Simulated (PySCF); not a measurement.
Input file for PySCF: R-B3LYP/6-31G* on CH3Cl (SMILES CCl), a point of a bond scan (R = 1.615 Å).

```python
from pyscf import gto, scf, dft, mp
from pyscf.data.elements import chemcore

mol = gto.M(
    atom='''
    C    -1.13203086   -0.05804105   -0.02637259
    Cl    0.48037849    0.02462978    0.01119124
    H    -1.42221607   -0.70023707   -0.85239315
    H    -1.47516431   -0.47156717    0.91712554
    H    -1.52253074    0.94518825   -0.16770178
    ''',
    basis='6-31g*',
    cart=True,
    charge=0, spin=0, verbose=3, max_memory=1800)
mf = dft.RKS(mol, xc='b3lyp')
mf.conv_tol = 1e-8
mf.max_cycle = 100
mf.kernel()
if not mf.converged:
    mf = mf.newton().run(mf.mo_coeff, mf.mo_occ)
```

Q: What total energy does the run end on?

A: -500.0896 hartree.
